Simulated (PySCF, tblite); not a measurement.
# CH₅P: dynamics, then NMR shifts and electronic excitations on frames

How do NMR shifts and electronic excitations of CH₅P (`C=[PH3]`) change as the atoms move?

The runs use tblite 0.8.0 and PySCF 2.14.0, with density-fitted response routines of our own; the level of theory stands in each step. All values are computed, except where a source is named. Atoms count from 0, in the outputs and in this text.

### Step 1. The molecule as given

7 atoms, charge 0, multiplicity 1; geometry from: GFN2-xTB.

Bonds of the start (Å): C0–P1 1.69, C0–H2 1.09, C0–H3 1.09, P1–H4 1.38, P1–H5 1.38, P1–H6 1.43.

### Step 2. Thermal motion with GFN2-xTB

The job: settings as JSON, then the geometry in Å.

```
{"job": {"kind": "md", "xc": "GFN2-xTB", "basis": "xTB", "temperature": 200, "steps": 2000, "every": 50, "frames": 5}, "charge": 0, "multiplicity": 1}
C      1.124098     0.109215     0.172416
P     -0.554891    -0.011474    -0.003963
H      1.548659     0.743612    -0.602827
H      1.584701    -0.876616     0.176927
H     -1.130670     1.234702     0.136861
H     -1.088728    -0.696663     1.068287
H     -1.479836    -0.497872    -0.974777
```

Level: GFN2-xTB Langevin dynamics, gas phase.

Launch:

```bash
> OMP_NUM_THREADS=1 python probes_run.py task.json out
```

One launch serves the whole session: the jobs run in the order shown.

Log:

```text
t/fs     T/K      E/eV
    0.0   161.8   -193.96752
   25.0   120.4   -193.87878
   50.0   208.6   -193.87667
   75.0   207.2   -193.88001
  100.0   134.6   -193.83314
  125.0   151.0   -193.85343
  150.0   105.2   -193.79000
  175.0   111.1   -193.81820
  200.0   109.4   -193.80908
  225.0   204.5   -193.85881
  250.0   225.9   -193.83399
  275.0   251.7   -193.83191
  300.0   283.9   -193.91220
  325.0   193.8   -193.89178
  350.0   156.3   -193.83946
  375.0   223.4   -193.80003
  400.0   310.4   -193.84340
  425.0   336.9   -193.85713
  450.0   293.8   -193.84887
  475.0   221.9   -193.87717
  500.0   239.9   -193.80650
  525.0   174.5   -193.82228
  550.0   248.7   -193.84523
  575.0   140.5   -193.85108
  600.0   193.4   -193.90057
  625.0   132.0   -193.84748
  650.0   216.1   -193.88232
  675.0   207.8   -193.86348
  700.0   217.9   -193.90708
  725.0   154.3   -193.83819
  750.0   204.5   -193.85606
  775.0   170.8   -193.82463
  800.0   186.4   -193.83576
  825.0   175.6   -193.85308
  850.0   159.6   -193.83043
  875.0   190.0   -193.74531
  900.0   193.9   -193.69908
  925.0   179.2   -193.83696
  950.0   207.9   -193.82040
  975.0   253.1   -193.86098
 1000.0   169.2   -193.78892
```

Distance from the start (root mean square after alignment): 0 fs 0.00 Å, 200 fs 0.12 Å, 400 fs 0.13 Å, 600 fs 0.06 Å, 800 fs 0.11 Å, 1000 fs 0.11 Å.

Positions (Å) and forces (eV/Å) at 1000 fs:

```xyz
7

C    -0.568   -0.784    1.198    0.068   -0.434   -0.531
P    -1.834    0.192    0.649   -0.621    0.504    2.039
H    -0.719   -1.765    0.761    0.293   -0.244   -0.438
H    -0.451   -0.949    2.258   -0.338    0.497    0.307
H    -1.718    0.552   -0.646    0.262    0.137   -0.721
H    -1.737    1.426    1.369   -0.275   -0.731   -0.753
H    -3.299    0.050    0.615    0.610    0.271    0.096
```

### Step 3. Shielding tensors: 250 fs, PBE0/pcSseg-1

The job: settings as JSON, then the geometry in Å.

```
{"job": {"kind": "nmr", "xc": "PBE0", "basis": "pcSseg-1", "pop": false}, "charge": 0, "multiplicity": 1}
C      0.536200    -0.128400     0.590900
P     -1.076600    -0.348800     0.296900
H      0.849400     0.642700    -0.121100
H      1.079300    -1.027600     0.638200
H     -1.621800     0.880400     0.188800
H     -1.811000    -0.930500     1.324100
H     -1.854200    -0.982300    -0.782500
```

Level: GIAO PBE0/pcSseg-1 NMR shielding, non-relativistic, gas phase.

Log:

```text
coarse grid: 5816 points
cycle   1  E = -382.0843355271  dE =  2.065e-01  |g| = 4.758e-01  |ddm| = 2.238e+00
cycle   2  E = -381.9602823650  dE =  1.241e-01  |g| = 7.660e-01  |ddm| = 1.894e+00
cycle   3  E = -382.1477726253  dE = -1.875e-01  |g| = 4.182e-02  |ddm| = 1.433e+00
cycle   4  E = -382.1483842447  dE = -6.116e-04  |g| = 1.436e-02  |ddm| = 9.349e-02
cycle   5  E = -382.1484495286  dE = -6.528e-05  |g| = 3.626e-03  |ddm| = 2.197e-02
cycle   6  E = -382.1484524730  dE = -2.944e-06  |g| = 1.760e-04  |ddm| = 4.777e-03
final grid: 50000 points
cycle   7  E = -382.1610583023  dE = -1.003e-05  |g| = 4.775e-03  |ddm| = 1.359e-02
cycle   8  E = -382.1610504078  dE =  7.895e-06  |g| = 7.076e-03  |ddm| = 1.283e-02
cycle   9  E = -382.1610640974  dE = -1.369e-05  |g| = 3.739e-04  |ddm| = 8.962e-03
cycle  10  E = -382.1610641482  dE = -5.084e-08  |g| = 6.189e-05  |ddm| = 8.260e-04
cycle  11  E = -382.1610641491  dE = -8.349e-10  |g| = 2.248e-05  |ddm| = 7.878e-05
converged SCF energy = -382.1610641491

GIAO shielding tensors (ppm)
atom      isotropic    diamagn.    paramagn.     s11        s22        s33       span
  0 C      216.340     256.674     -40.334    182.933    215.456    250.632     67.699
  1 P      448.089     965.619    -517.531    335.270    415.270    593.726    258.456
  2 H       32.191      31.463       0.728     25.703     30.527     40.343     14.639
  3 H       33.434      31.761       1.673     27.282     30.922     42.098     14.816
  4 H       26.445      30.040      -3.595     22.270     24.407     32.658     10.388
  5 H       25.788      28.023      -2.235     20.285     24.356     32.721     12.435
  6 H       24.372      26.784      -2.412     18.785     20.587     33.744     14.959
```

Run time: 11 s. Hardware: 1 thread of Intel Xeon at 2.50GHz, shared host; peak memory 0.31 GiB.

The references, computed at this level on geometries of the same kind, shield at (ppm): 1H TMS 31.72, 13C TMS 186.9, 31P H3PO4 318.4. Their shielding less the atom's gives the shift. The references are single molecules in the gas phase, so shifts against H2O, NH3, PH3, H3PO4 or CFCl3 are not on the usual liquid scales and can be off by tens of ppm. Each atom is listed at this fixed geometry, with no averaging over motion; a spectrum would average atoms that exchange fast.

| atoms | environment | σ (ppm) | δ (ppm) |
| --- | --- | --- | --- |
| C0 | carbon double-bonded to a heavier main-group atom | 216.3 | -29.4 |
| H6 | hydrogen on a phosphorus bonded to C | 24.37 | 7.34 |
| H5 | hydrogen on a phosphorus bonded to C | 25.79 | 5.93 |
| H4 | hydrogen on a phosphorus bonded to C | 26.44 | 5.27 |
| H2 | hydrogen on a carbon double-bonded to a heavier main-group atom | 32.19 | -0.47 |
| H3 | hydrogen on a carbon double-bonded to a heavier main-group atom | 33.43 | -1.72 |
| P1 | phosphorus bonded to C, 3 H | 448.1 | -129.7 |

The fields below are evaluated on a grid from the run's orbitals.

Frontier orbitals at PBE0/pcSseg-1, with the share of their density that lies nearest to each atom:

| orbital | energy (eV) | lies on |
| --- | --- | --- |
| HOMO | -5.67 | C0 57 %; H6 13 %; P1 8 % |
| LUMO | 0.50 | H6 24 %; P1 23 %; C0 16 % |

ELF in a plane through or near 4 of the atoms.

Values, 10 rows by 14 columns:
```
0.00 0.00 0.00 0.00 0.00 0.00 0.00 0.00 0.00 0.00 0.00 0.00 0.00 0.00
0.00 0.00 0.00 0.00 0.00 0.00 0.00 0.00 0.00 0.00 0.00 0.00 0.00 0.00
0.00 0.00 0.00 0.18 0.47 0.15 0.01 0.03 0.14 0.25 0.07 0.00 0.00 0.00
0.00 0.00 0.06 0.94 0.99 0.87 0.10 0.27 0.75 0.83 0.41 0.02 0.00 0.00
0.00 0.00 0.06 0.86 0.98 0.79 0.63 0.23 0.38 0.74 0.25 0.02 0.00 0.00
0.00 0.00 0.03 0.37 0.74 0.35 0.78 0.43 0.45 0.30 0.13 0.02 0.00 0.00
0.00 0.00 0.05 0.92 1.00 0.96 0.24 0.67 0.96 0.89 0.21 0.01 0.00 0.00
0.00 0.00 0.01 0.60 0.93 0.64 0.02 0.44 0.97 0.95 0.29 0.00 0.00 0.00
0.00 0.00 0.00 0.00 0.01 0.00 0.00 0.03 0.17 0.11 0.01 0.00 0.00 0.00
0.00 0.00 0.00 0.00 0.00 0.00 0.00 0.00 0.00 0.00 0.00 0.00 0.00 0.00
```
The map spans 8.3 Å across and 7.5 Å up, centred on the molecule. Atoms in the plane (x, y in Å): C0 (-1.1, 0.1), P1 (0.5, 0.0), H2 (-1.5, -0.9), H3 (-1.6, 0.9).

log10 of the density (e/Å³) in the same plane.

Values, 10 rows by 14 columns:
```
-4.0 -4.0 -4.0 -4.0 -4.0 -4.0 -4.0 -4.0 -4.0 -4.0 -4.0 -4.0 -4.0 -4.0
-4.0 -4.0 -4.0 -3.8 -3.6 -3.6 -3.7 -3.4 -3.3 -3.3 -3.5 -4.0 -4.0 -4.0
-4.0 -4.0 -3.2 -2.2 -1.9 -2.0 -2.3 -2.2 -2.0 -2.0 -2.3 -2.9 -3.9 -4.0
-4.0 -3.4 -2.4 -1.2 -0.5 -0.7 -1.2 -1.1 -0.8 -0.9 -1.5 -2.3 -3.4 -4.0
-4.0 -3.1 -2.1 -0.8  0.1  0.2 -0.2 -0.2 -0.1 -0.3 -1.1 -2.0 -3.1 -4.0
-4.0 -3.0 -2.1 -0.9  0.0  0.6  0.1  0.9  1.1 -0.4 -1.1 -2.0 -3.0 -4.0
-4.0 -3.2 -2.3 -0.9  0.0 -0.1 -0.7 -0.4 -0.1 -0.4 -1.3 -2.3 -3.3 -4.0
-4.0 -3.8 -2.9 -1.9 -1.4 -1.4 -1.8 -1.4 -1.0 -1.3 -2.0 -2.8 -3.9 -4.0
-4.0 -4.0 -3.8 -3.1 -2.8 -2.8 -2.9 -2.5 -2.3 -2.4 -2.9 -3.5 -4.0 -4.0
-4.0 -4.0 -4.0 -4.0 -4.0 -4.0 -4.0 -3.7 -3.5 -3.6 -3.9 -4.0 -4.0 -4.0
```
The map spans 8.3 Å across and 7.5 Å up, centred on the molecule. Atoms in the plane (x, y in Å): C0 (-1.1, 0.1), P1 (0.5, 0.0), H2 (-1.5, -0.9), H3 (-1.6, 0.9).

On the surface of density 0.002 e/bohr³ the electrostatic potential runs from -1.93 V near C0 to 1.38 V near H5.

### Step 4. Excited states and response: 250 fs, PBE0/def2-SVPD

Settings changed since step 3:

```diff
@@ -1,2 +1,2 @@
-{"job": {"kind": "nmr", "xc": "PBE0", "basis": "pcSseg-1", "pop": false}, "charge": 0, "multiplicity": 1}
+{"job": {"kind": "uv", "xc": "PBE0", "basis": "def2-SVPD", "nstates": 5, "ntriplets": 0}, "charge": 0, "multiplicity": 1}
 C      0.536200    -0.128400     0.590900
```

Level: TDDFT PBE0/def2-SVPD, vertical, gas phase, core orbitals frozen in the response.

Log:

```text
coarse grid: 5816 points
cycle   1  E = -381.9494296143  dE =  1.909e-01  |g| = 4.523e-01  |ddm| = 2.719e+00
cycle   2  E = -381.8334673128  dE =  1.160e-01  |g| = 7.357e-01  |ddm| = 1.342e+00
cycle   3  E = -382.0093416098  dE = -1.759e-01  |g| = 3.436e-02  |ddm| = 8.631e-01
cycle   4  E = -382.0097625081  dE = -4.209e-04  |g| = 1.348e-02  |ddm| = 9.331e-02
cycle   5  E = -382.0098254165  dE = -6.291e-05  |g| = 2.591e-03  |ddm| = 2.789e-02
cycle   6  E = -382.0098275514  dE = -2.135e-06  |g| = 2.299e-04  |ddm| = 5.228e-03
final grid: 50000 points
cycle   7  E = -382.0525427824  dE = -9.025e-06  |g| = 4.705e-03  |ddm| = 4.202e-02
cycle   8  E = -382.0525347049  dE =  8.078e-06  |g| = 7.001e-03  |ddm| = 1.213e-02
cycle   9  E = -382.0525487065  dE = -1.400e-05  |g| = 3.680e-04  |ddm| = 7.868e-03
cycle  10  E = -382.0525487598  dE = -5.330e-08  |g| = 5.454e-05  |ddm| = 7.582e-04
cycle  11  E = -382.0525487606  dE = -8.549e-10  |g| = 2.297e-05  |ddm| = 1.032e-04
converged SCF energy = -382.0525487606

Static polarisability (au): isotropic 43.087, principal 35.064 37.093 57.105

Singlet excitations
state   eV       nm        f      main configurations
  1   4.6077    269.1   0.05184   H->L 0.86, H->L+1 0.10
  2   5.0328    246.4   0.02619   H->L+1 0.87
  3   5.5046    225.2   0.04695   H->L+2 0.90
  4   6.4073    193.5   0.07140   H->L+3 0.88
  5   6.9329    178.8   0.01850   H->L+4 0.97
```

Wall time 11 s (1 thread of Intel Xeon at 2.50GHz, shared host); peak memory 0.37 GiB.

Frontier orbitals and where they lie:

| orbital | eV | atoms |
| --- | --- | --- |
| HOMO−3 | -11.52 | P1 42 %, H6 27 %, C0 14 % |
| HOMO−2 | -10.64 | C0 32 %, P1 26 %, H4 18 % |
| HOMO−1 | -10.49 | C0 37 %, P1 26 %, H2 19 % |
| HOMO | -5.72 | C0 53 %, P1 24 %, H6 8 % |
| LUMO | 0.25 | P1 34 %, C0 23 %, H6 17 % |
| LUMO+1 | 0.52 | P1 39 %, H6 18 %, H5 16 % |
| LUMO+2 | 1.21 | P1 47 %, H4 15 %, H5 13 % |

With each of the 5 states as a Gaussian band of 0.4 eV half-width at 1/e, the curve within the window shown has maxima at 263 nm (ε 2,600), 230 nm (ε 2,300), 192 nm (ε 3,000) L/(mol cm). Beyond the last state computed it falls off for lack of states. The curve at chosen wavelengths:

nm, ε (L/mol/cm) and a bar:
```
      171        468 ##
      176        968 ########
      182       1788 #################
      187       2605 #########################
      193       3038 ##############################
      198       2570 #########################
      204       1666 ###############
      209       1311 ###########
      215       1527 ##############
      220       1921 ##################
      226       2234 #####################
      231       2275 ######################
      237       2201 #####################
      242       2173 #####################
      248       2253 ######################
      253       2385 #######################
      259       2527 #########################
      264       2550 #########################
      270       2405 #######################
      275       2142 ####################
      281       1718 ################
      286       1339 ############
      292        922 #######
      297        639 ####
      303        388 ##
      308        244
```

Leading natural transition orbitals of singlet state 4: the hole lies on C0 56 %; H6 13 %; H2, H3 about 9 % each; the particle on H4, H5 about 22 % each; H3, H6 about 16 % each; P1 12 %.

Leading natural transition orbitals of singlet state 1: the hole lies on C0 57 %; H6 12 %; H2, H3 about 9 % each; the particle on H4, H5 about 17 % each; P1 16 %; H2, H3, H6 about 13 % each.

Further results of this job:

| property | computed |
| --- | --- |
| dipole moment (D) | 2.23 |
| polarisability (Å³) | 6.38 |
| HOMO–LUMO gap (eV) | 5.96 |
| −ε(HOMO) (eV) | 5.72 |

### Step 5. NMR shieldings: 425 fs, PBE0/pcSseg-1

The job: settings as JSON, then the geometry in Å.

```
{"job": {"kind": "nmr", "xc": "PBE0", "basis": "pcSseg-1", "pop": false}, "charge": 0, "multiplicity": 1}
C     -0.039600    -0.752000     0.389000
P     -1.635100    -0.207300     0.372000
H      0.376300    -0.595100    -0.590300
H      0.028800    -1.800700     0.666700
H     -1.571400     1.081100    -0.093300
H     -2.166400     0.040700     1.626800
H     -2.929700    -0.699300    -0.063300
```

Method: GIAO PBE0/pcSseg-1 NMR shielding, non-relativistic, gas phase.

Log:

```text
coarse grid: 5816 points
cycle   1  E = -382.0834103076  dE =  1.657e-01  |g| = 4.697e-01  |ddm| = 2.222e+00
cycle   2  E = -381.9400646442  dE =  1.433e-01  |g| = 7.944e-01  |ddm| = 2.057e+00
cycle   3  E = -382.1471485866  dE = -2.071e-01  |g| = 4.148e-02  |ddm| = 1.576e+00
cycle   4  E = -382.1477573393  dE = -6.088e-04  |g| = 1.553e-02  |ddm| = 9.641e-02
cycle   5  E = -382.1478354804  dE = -7.814e-05  |g| = 3.794e-03  |ddm| = 2.365e-02
cycle   6  E = -382.1478387851  dE = -3.305e-06  |g| = 1.960e-04  |ddm| = 5.187e-03
final grid: 50000 points
cycle   7  E = -382.1604177819  dE = -8.081e-06  |g| = 4.975e-03  |ddm| = 1.375e-02
cycle   8  E = -382.1604076636  dE =  1.012e-05  |g| = 7.692e-03  |ddm| = 1.447e-02
cycle   9  E = -382.1604242684  dE = -1.660e-05  |g| = 3.542e-04  |ddm| = 1.010e-02
cycle  10  E = -382.1604243151  dE = -4.671e-08  |g| = 5.493e-05  |ddm| = 8.162e-04
cycle  11  E = -382.1604243158  dE = -6.562e-10  |g| = 1.918e-05  |ddm| = 6.163e-05
converged SCF energy = -382.1604243158

GIAO shielding tensors (ppm)
atom      isotropic    diamagn.    paramagn.     s11        s22        s33       span
  0 C      213.799     254.224     -40.425    184.156    203.765    253.475     69.319
  1 P      452.854     964.814    -511.961    339.527    423.657    595.378    255.850
  2 H       32.753      32.307       0.446     26.832     30.584     40.842     14.009
  3 H       32.869      30.333       2.535     26.671     30.307     41.629     14.958
  4 H       26.087      29.391      -3.305     21.813     23.848     32.600     10.788
  5 H       26.032      28.286      -2.254     20.685     24.893     32.517     11.832
  6 H       24.482      25.902      -1.420     18.860     20.557     34.029     15.169
```

It took 5.6 s on 1 thread of Intel Xeon at 2.50GHz, shared host; peak memory 0.37 GiB.

Key values: δ C0 -26.9, P1 -134.5, H6 7.23, H5 5.69 ppm.

### Step 6. TDDFT and polarisability: 425 fs, PBE0/def2-SVPD

Settings changed since step 5:

```diff
@@ -1,2 +1,2 @@
-{"job": {"kind": "nmr", "xc": "PBE0", "basis": "pcSseg-1", "pop": false}, "charge": 0, "multiplicity": 1}
+{"job": {"kind": "uv", "xc": "PBE0", "basis": "def2-SVPD", "nstates": 5, "ntriplets": 0}, "charge": 0, "multiplicity": 1}
 C     -0.039600    -0.752000     0.389000
```

Method: TDDFT PBE0/def2-SVPD, vertical, gas phase, core orbitals frozen in the response.

Log:

```text
coarse grid: 5816 points
cycle   1  E = -381.9487548875  dE =  1.500e-01  |g| = 4.466e-01  |ddm| = 2.695e+00
cycle   2  E = -381.8151680741  dE =  1.336e-01  |g| = 7.627e-01  |ddm| = 1.384e+00
cycle   3  E = -382.0090083599  dE = -1.938e-01  |g| = 3.354e-02  |ddm| = 9.071e-01
cycle   4  E = -382.0094085129  dE = -4.002e-04  |g| = 1.446e-02  |ddm| = 9.413e-02
cycle   5  E = -382.0094817415  dE = -7.323e-05  |g| = 2.640e-03  |ddm| = 2.948e-02
cycle   6  E = -382.0094839804  dE = -2.239e-06  |g| = 2.588e-04  |ddm| = 5.360e-03
final grid: 50000 points
cycle   7  E = -382.0522176089  dE = -6.339e-06  |g| = 5.044e-03  |ddm| = 4.406e-02
cycle   8  E = -382.0522065970  dE =  1.101e-05  |g| = 7.846e-03  |ddm| = 1.354e-02
cycle   9  E = -382.0522246004  dE = -1.800e-05  |g| = 3.527e-04  |ddm| = 8.789e-03
cycle  10  E = -382.0522246501  dE = -4.977e-08  |g| = 4.561e-05  |ddm| = 7.504e-04
cycle  11  E = -382.0522246507  dE = -5.728e-10  |g| = 2.144e-05  |ddm| = 1.002e-04
converged SCF energy = -382.0522246507

Static polarisability (au): isotropic 43.946, principal 35.677 37.446 58.715

Singlet excitations
state   eV       nm        f      main configurations
  1   4.5647    271.6   0.04780   H->L 0.71, H->L+1 0.24
  2   5.0367    246.2   0.06154   H->L+1 0.75, H->L 0.20
  3   5.2790    234.9   0.03853   H->L+2 0.90
  4   6.4715    191.6   0.06135   H->L+3 0.89
  5   7.0035    177.0   0.02389   H->L+4 0.96
```

Wall time 7.6 s (1 thread of Intel Xeon at 2.50GHz, shared host); peak memory 0.37 GiB.

Key values: HOMO -5.75 eV, LUMO 0.17 eV; lowest singlet 4.56 eV.

### Step 7. Shielding tensors: 625 fs, PBE0/pcSseg-1

The job: settings as JSON, then the geometry in Å.

```
{"job": {"kind": "nmr", "xc": "PBE0", "basis": "pcSseg-1", "pop": false}, "charge": 0, "multiplicity": 1}
C     -0.271000    -0.351200    -0.095300
P     -1.728300     0.406500     0.386800
H     -0.378900    -0.925000    -0.965300
H      0.192600    -0.905000     0.734700
H     -2.360100     1.165400    -0.613100
H     -1.450200     1.325800     1.305500
H     -2.992600    -0.060500     0.868300
```

With the program's defaults for keys left out, this is: GIAO PBE0/pcSseg-1 NMR shielding, non-relativistic, gas phase.

Log:

```text
coarse grid: 5816 points
cycle   1  E = -382.0842532050  dE =  1.550e-01  |g| = 4.677e-01  |ddm| = 2.230e+00
cycle   2  E = -381.9500406064  dE =  1.342e-01  |g| = 7.772e-01  |ddm| = 2.036e+00
cycle   3  E = -382.1476861747  dE = -1.976e-01  |g| = 3.990e-02  |ddm| = 1.546e+00
cycle   4  E = -382.1482454349  dE = -5.593e-04  |g| = 1.441e-02  |ddm| = 9.171e-02
cycle   5  E = -382.1483124723  dE = -6.704e-05  |g| = 3.579e-03  |ddm| = 2.216e-02
cycle   6  E = -382.1483153225  dE = -2.850e-06  |g| = 1.822e-04  |ddm| = 4.700e-03
final grid: 50000 points
cycle   7  E = -382.1610299863  dE = -9.123e-06  |g| = 5.009e-03  |ddm| = 1.372e-02
cycle   8  E = -382.1610202149  dE =  9.771e-06  |g| = 7.638e-03  |ddm| = 1.454e-02
cycle   9  E = -382.1610365393  dE = -1.632e-05  |g| = 3.401e-04  |ddm| = 1.004e-02
cycle  10  E = -382.1610365834  dE = -4.419e-08  |g| = 5.367e-05  |ddm| = 8.263e-04
cycle  11  E = -382.1610365841  dE = -6.877e-10  |g| = 1.595e-05  |ddm| = 5.843e-05
converged SCF energy = -382.1610365841

GIAO shielding tensors (ppm)
atom      isotropic    diamagn.    paramagn.     s11        s22        s33       span
  0 C      214.450     254.940     -40.491    185.382    202.704    255.263     69.881
  1 P      455.151     964.762    -509.612    351.724    420.480    593.247    241.522
  2 H       33.619      32.478       1.141     27.429     30.715     42.713     15.284
  3 H       32.224      31.031       1.193     26.110     30.132     40.431     14.321
  4 H       25.688      27.830      -2.142     21.542     24.165     31.358      9.817
  5 H       26.760      29.674      -2.914     21.304     24.978     33.996     12.691
  6 H       24.925      25.963      -1.038     19.367     20.557     34.851     15.484
```

It took 6.2 s on 1 thread of Intel Xeon at 2.50GHz, shared host; peak memory 0.37 GiB.

This run: δ C0 -27.5, P1 -136.8, H6 6.79, H4 6.03 ppm.

### Step 8. TDDFT and polarisability: 625 fs, PBE0/def2-SVPD

Settings changed since step 7:

```diff
@@ -1,2 +1,2 @@
-{"job": {"kind": "nmr", "xc": "PBE0", "basis": "pcSseg-1", "pop": false}, "charge": 0, "multiplicity": 1}
+{"job": {"kind": "uv", "xc": "PBE0", "basis": "def2-SVPD", "nstates": 5, "ntriplets": 0}, "charge": 0, "multiplicity": 1}
 C     -0.271000    -0.351200    -0.095300
```

Method: TDDFT PBE0/def2-SVPD, vertical, gas phase, core orbitals frozen in the response.

Log:

```text
coarse grid: 5816 points
cycle   1  E = -381.9491669895  dE =  1.396e-01  |g| = 4.451e-01  |ddm| = 2.689e+00
cycle   2  E = -381.8234472871  dE =  1.257e-01  |g| = 7.474e-01  |ddm| = 1.342e+00
cycle   3  E = -382.0093125026  dE = -1.859e-01  |g| = 3.189e-02  |ddm| = 8.659e-01
cycle   4  E = -382.0096769400  dE = -3.644e-04  |g| = 1.303e-02  |ddm| = 8.832e-02
cycle   5  E = -382.0097370559  dE = -6.012e-05  |g| = 2.540e-03  |ddm| = 2.772e-02
cycle   6  E = -382.0097390572  dE = -2.001e-06  |g| = 2.509e-04  |ddm| = 5.014e-03
final grid: 50000 points
cycle   7  E = -382.0525827551  dE = -7.438e-06  |g| = 5.024e-03  |ddm| = 4.222e-02
cycle   8  E = -382.0525722969  dE =  1.046e-05  |g| = 7.722e-03  |ddm| = 1.309e-02
cycle   9  E = -382.0525896885  dE = -1.739e-05  |g| = 3.313e-04  |ddm| = 8.458e-03
cycle  10  E = -382.0525897337  dE = -4.512e-08  |g| = 4.407e-05  |ddm| = 6.971e-04
cycle  11  E = -382.0525897342  dE = -5.608e-10  |g| = 1.993e-05  |ddm| = 9.349e-05
converged SCF energy = -382.0525897342

Static polarisability (au): isotropic 43.743, principal 35.321 37.567 58.341

Singlet excitations
state   eV       nm        f      main configurations
  1   4.5882    270.2   0.07499   H->L 0.79, H->L+1 0.12
  2   4.7890    258.9   0.00570   H->L+1 0.76, H->L+2 0.19
  3   5.0199    247.0   0.03500   H->L+2 0.73, H->L+1 0.12, H->L 0.12
  4   6.2145    199.5   0.06970   H->L+3 0.92
  5   6.7886    182.6   0.01204   H->L+4 0.93
```

It took 8.2 s on 1 thread of Intel Xeon at 2.50GHz, shared host; peak memory 0.37 GiB.

Key values: HOMO -5.54 eV, LUMO 0.32 eV; lowest singlet 4.59 eV.

(Continued in part 2 of 2.)
